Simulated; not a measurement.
2H WSe2, treated with dielectric-dependent PBE hybrid (PAW).

Numerical settings: plane-wave cutoff 460 eV, 9×9×2 k mesh (along the axes of the cell as run), Fermi–Dirac smearing 0.01 eV, no spin polarisation, exact-exchange fraction 0.079 as found, scalar-relativistic PAW data made under PBE.

Cell (measured lattice):

```
CELL_PARAMETERS angstrom
     -1.64100    -2.84230     0.00000
     -1.64100     2.84230     0.00000
      0.00000     0.00000   -12.96000
ATOMIC_POSITIONS crystal
  W  0.33333 0.66667 0.25000
  W  0.66667 0.33333 0.75000
  Se 0.33333 0.66667 0.87900
  Se 0.66667 0.33333 0.37900
  Se 0.66667 0.33333 0.12100
  Se 0.33333 0.66667 0.62100
```

Q: Estimate the band gap, smallest direct gap on the k points sampled and direct gap at Γ that the calculation returns.

A: 
* **band gap**: 1.30 eV
* **smallest direct gap on the k points sampled**: 1.89 eV
* **direct gap at Γ**: 3.08 eV

Note: cell and atoms aren't relaxed at this level (largest force component 0.08 eV/Å, pressure 3.1 GPa).

Spin–orbit coupling is not included.

Static lattice: no zero-point or thermal effects.

The program is a code for electronic structure.
